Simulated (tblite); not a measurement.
Cl$_{4}$Si, triplet, at the geometry of the source list (a higher spin typed on purpose: for a closed-shell molecule this is an excited state); tblite with IPEA1-xTB.

Here is a job for tblite.
```
$ tblite run mol.xyz --method ipea1 --charge 0 --spin 2 --json tblite.json --no-restart

# file mol.xyz
5

Cl    -1.18100000    -1.20450000    -1.10200000
Si     0.00000000     0.00000000     0.00000000
Cl    -0.78700000     1.85430000     0.04460000
Cl     0.12880000    -0.72030000     1.87740000
Cl     1.83920000     0.07050000    -0.82000000
```

Output, abridged:

```
xTB calculator
 | screened Coulomb repulsion
 | Coulomb electrostatics
 |  * isotropic Klopman-Ohno-Mataga-Nishimoto electrostatics
 |  * onsite third-order electrostatics
 | DFT-D3(BJ) dispersion correction

halogen bonding energy    0.0000000000000E+00 Eh
repulsion energy          5.7073168138712E-02 Eh
dispersion energy        -3.3703015056590E-03 Eh
number of electrons       3.2000000000000E+01 e
integral cutoff           2.8146159136829E+01 bohr

------------------------------------------------------------
  cycle        total energy    energy error   density error
------------------------------------------------------------
      1     -19.38785279113  -1.9441556E+01   5.1039176E-01
      2     -19.38904429164  -1.1915005E-03   3.0625799E-01
      3     -19.38864596998   3.9832166E-04   1.5249638E-02
      4     -19.38879712514  -1.5115516E-04   1.6452307E-02
      5     -19.38897789392  -1.8076878E-04   1.2803858E-02
      6     -19.38914232588  -1.6443196E-04   5.8854939E-03
      7     -19.38924500348  -1.0267760E-04   8.9536875E-04
      8     -19.38924629312  -1.2896413E-06   2.9986615E-04
      9     -19.38924637701  -8.3887105E-08   1.7541390E-04
     10     -19.38924642273  -4.5716121E-08   4.4818834E-05
     11     -19.38924642638  -3.6531063E-09   1.0704881E-05
------------------------------------------------------------

electronic energy        -1.9442949293012E+01 Eh
total energy             -1.9389246426379E+01 Eh

Post processing:
 | Mayer-Wiberg bond orders

[Info] JSON dump of results written to 'tblite.json'
```
